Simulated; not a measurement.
Input (B3LYP-D3(BJ)/def2-TZVP):

Input:
```yaml
crystal:
  periodic: [false, false, false]
  atoms:
    - {symbol: C, position_ang: [-0.58239720, -1.18532491, 0.02330468]}
    - {symbol: C, position_ang: [0.21800817, -0.08565398, 0.00106817]}
    - {symbol: C, position_ang: [-0.30391887, 1.20149105, -0.00579706]}
    - {symbol: H, position_ang: [0.06967769, -2.12130743, 0.02379892]}
    - {symbol: H, position_ang: [1.34015976, -0.05006605, -0.01447222]}
    - {symbol: N, position_ang: [-0.68349235, 2.29997798, -0.01251628]}
basis:
  gaussian:
    orbitals: def2-TZVP
hamiltonian:
  xc: b3lyp
  dispersion: d3bj
total_charge: -1
relax: {f_tol: 0.002, max_steps: 150}
```

Output:

```
WARN dft: RAYON_NUM_THREADS=4 ignored (pool sized by the plan → 4); use --threads N
Functional definition: B3LYP
integrals: 0.04 GiB planned
783 factors; their error is unknown
mean field: 0.43 GiB planned
mean field evaluation 1: about -4629.4866 eV, gradient 4.0e1 eV
mean field evaluation 2: about -4623.4733 eV, gradient 6.2e1 eV
mean field evaluation 4: about -4633.3215 eV, gradient 5.2e0 eV
mean field evaluation 8: about -4633.3836 eV, gradient 1.2e-1 eV
mean field evaluation 16: about -4633.3858 eV, gradient 1.0e-4 eV
mean field -4633.38583022 eV, -170.2737886387 hartree, gradient 1.5e-5 eV, S^2 0.000000; 0 other end points of the search recorded, 0 dependent functions left out
the calculation of the forces begins
reference -4633.38603543 eV, -170.2737961803 hartree; 14, 14 occupied and 122, 122 virtual orbitals, 783 factors
relax step   1: F+E_penalty+E_count = -4633.55915070 eV  Δ(F+E_penalty+E_count) = +0.000e0 eV  max|allowed force component| = 1.444e0 eV/Å  Δτ_max = 0.0000 Å  (29 SCF iters, accepted)
these checks for a lower state are left out or cut short: starts, cluster_reference, orbital_swaps, neighbouring_geometries, increment
integrals: 0.04 GiB planned
783 factors; their error is unknown
mean field: 0.43 GiB planned
mean field -4633.42909436 eV, -170.2753785666 hartree, gradient 1.8e-5 eV, S^2 0.000000; 0 other end points of the search recorded, 0 dependent functions left out
the calculation of the forces begins
reference -4633.42930069 eV, -170.2753861491 hartree; 14, 14 occupied and 122, 122 virtual orbitals, 783 factors
relax step   2: F+E_penalty+E_count = -4633.60195252 eV  Δ(F+E_penalty+E_count) = -4.280e-2 eV  max|allowed force component| = 6.501e-1 eV/Å  Δτ_max = 0.0275 Å  (34 SCF iters, accepted)
these checks for a lower state are left out or cut short: starts, cluster_reference, orbital_swaps, neighbouring_geometries, increment
integrals: 0.04 GiB planned
783 factors; their error is unknown
mean field: 0.43 GiB planned
mean field evaluation 32: about -4633.4385 eV, gradient 1.7e-5 eV
mean field -4633.43850239 eV, -170.2757243053 hartree, gradient 1.7e-5 eV, S^2 0.000000; 0 other end points of the search recorded, 0 dependent functions left out
the calculation of the forces begins
reference -4633.43870944 eV, -170.2757319145 hartree; 14, 14 occupied and 122, 122 virtual orbitals, 783 factors
relax step   3: F+E_penalty+E_count = -4633.61097387 eV  Δ(F+E_penalty+E_count) = -9.021e-3 eV  max|allowed force component| = 8.954e-2 eV/Å  Δτ_max = 0.0165 Å  (34 SCF iters, accepted)
these checks for a lower state are left out or cut short: starts, cluster_reference, orbital_swaps, neighbouring_geometries, increment
integrals: 0.04 GiB planned
783 factors; their error is unknown
mean field: 0.43 GiB planned
mean field -4633.43823932 eV, -170.2757146379 hartree, gradient 1.7e-5 eV, S^2 0.000000; 0 other end points of the search recorded, 0 dependent functions left out
the calculation of the forces begins
reference -4633.43844640 eV, -170.2757222479 hartree; 14, 14 occupied and 122, 122 virtual orbitals, 783 factors
relax step   4: F+E_penalty+E_count = -4633.61066249 eV  Δ(F+E_penalty+E_count) = +3.114e-4 eV  max|allowed force component| = 5.845e-2 eV/Å  Δτ_max = 0.0111 Å  (34 SCF iters, rejected (line search))
these checks for a lower state are left out or cut short: starts, cluster_reference, orbital_swaps, neighbouring_geometries, increment
integrals: 0.04 GiB planned
783 factors; their error is unknown
mean field: 0.43 GiB planned
mean field -4633.43838624 eV, -170.2757200369 hartree, gradient 1.7e-5 eV, S^2 0.000000; 0 other end points of the search recorded, 0 dependent functions left out
the calculation of the forces begins
reference -4633.43859342 eV, -170.2757276507 hartree; 14, 14 occupied and 122, 122 virtual orbitals, 783 factors
relax step   5: F+E_penalty+E_count = -4633.61084342 eV  Δ(F+E_penalty+E_count) = +1.304e-4 eV  max|allowed force component| = 1.025e-1 eV/Å  Δτ_max = 0.0056 Å  (35 SCF iters, rejected (line search))
these checks for a lower state are left out or cut short: starts, cluster_reference, orbital_swaps, neighbouring_geometries, increment
integrals: 0.04 GiB planned
783 factors; their error is unknown
mean field: 0.43 GiB planned
mean field -4633.43868474 eV, -170.2757310066 hartree, gradient 1.7e-5 eV, S^2 0.000000; 0 other end points of the search recorded, 0 dependent functions left out
the calculation of the forces begins
reference -4633.43889181 eV, -170.2757386162 hartree; 14, 14 occupied and 122, 122 virtual orbitals, 783 factors
relax step   6: F+E_penalty+E_count = -4633.61111578 eV  Δ(F+E_penalty+E_count) = -1.419e-4 eV  max|allowed force component| = 4.027e-3 eV/Å  Δτ_max = 0.0027 Å  (35 SCF iters, accepted)
these checks for a lower state are left out or cut short: starts, cluster_reference, orbital_swaps, neighbouring_geometries, increment
integrals: 0.04 GiB planned
783 factors; their error is unknown
mean field: 0.43 GiB planned
mean field -4633.43868635 eV, -170.2757310660 hartree, gradient 1.7e-5 eV, S^2 0.000000; 0 other end points of the search recorded, 0 dependent functions left out
the calculation of the forces begins
reference -4633.43889341 eV, -170.2757386751 hartree; 14, 14 occupied and 122, 122 virtual orbitals, 783 factors
relax step   7: F+E_penalty+E_count = -4633.61111743 eV  Δ(F+E_penalty+E_count) = -1.645e-6 eV  max|allowed force component| = 2.925e-3 eV/Å  Δτ_max = 0.0003 Å  (35 SCF iters, accepted)
these checks for a lower state are left out or cut short: starts, cluster_reference, orbital_swaps, neighbouring_geometries, increment
integrals: 0.04 GiB planned
783 factors; their error is unknown
mean field: 0.43 GiB planned
mean field evaluation 64: about -4633.4387 eV, gradient 1.7e-4 eV
mean field -4633.43868444 eV, -170.2757309958 hartree, gradient 1.7e-5 eV, S^2 0.000000; 0 other end points of the search recorded, 0 dependent functions left out
the calculation of the forces begins
reference -4633.43889147 eV, -170.2757386038 hartree; 14, 14 occupied and 122, 122 virtual orbitals, 783 factors
relax step   8: F+E_penalty+E_count = -4633.61111868 eV  Δ(F+E_penalty+E_count) = -1.250e-6 eV  max|allowed force component| = 1.471e-3 eV/Å  Δτ_max = 0.0007 Å  (35 SCF iters, accepted)
integrals: 0.04 GiB planned
783 factors; their error is unknown
mean field: 0.43 GiB planned
mean field -4633.43868444 eV, -170.2757309958 hartree, gradient 1.7e-5 eV, S^2 0.000000; 1 other end points of the search recorded, 0 dependent functions left out
the calculation of the forces begins
reference -4633.43889147 eV, -170.2757386038 hartree; 14, 14 occupied and 122, 122 virtual orbitals, 783 factors
Total energy: -4633.61132570 eV, -170.2820754450 hartree
Atom 0 at    -0.579921    -1.204176     0.023183 Å, force     0.000140     0.001067    -0.000038 eV/Å
Atom 1 at     0.221278    -0.103561     0.000939 Å, force    -0.000542    -0.000257     0.000076 eV/Å
Atom 2 at    -0.310189     1.225308    -0.005974 Å, force    -0.000053    -0.001471    -0.000022 eV/Å
Atom 3 at     0.091693    -2.091444     0.023589 Å, force     0.000447    -0.000064     0.000000 eV/Å
Atom 4 at     1.323136    -0.089859    -0.013848 Å, force     0.000077    -0.000274    -0.000022 eV/Å
Atom 5 at    -0.687960     2.322850    -0.012503 Å, force    -0.000068     0.000999     0.000005 eV/Å
Dipole moment:     0.637862     0.197706    -0.010562 e Å
```
